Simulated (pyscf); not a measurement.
Structures and frequencies: ωB97X-D3(BJ)/def2-SVP in PySCF.

**Question.** For the elementary gas-phase step O=Cr(=O)(F)–F + H₂S -> O=Cr(=O)(F)–SH + HF (singlet surface; Cr–F, H–S broken, Cr–S, F–H formed), what barrier and reaction energy does ωB97X-D3(BJ)/def2-TZVP give, measured from the separated reactants?

**Answer.** ΔE‡ = 12.2 kcal/mol, ΔE = -2.3 kcal/mol. ωB97M-D3(BJ)/def2-TZVP gives 15.5 kcal/mol and +0.3 kcal/mol. Zero-point energy shifts the barrier by +0.3 kcal/mol. It is a four-centre exchange, with an imaginary mode of 838i cm⁻¹. One saddle was located; it need not be the lowest between these sides.
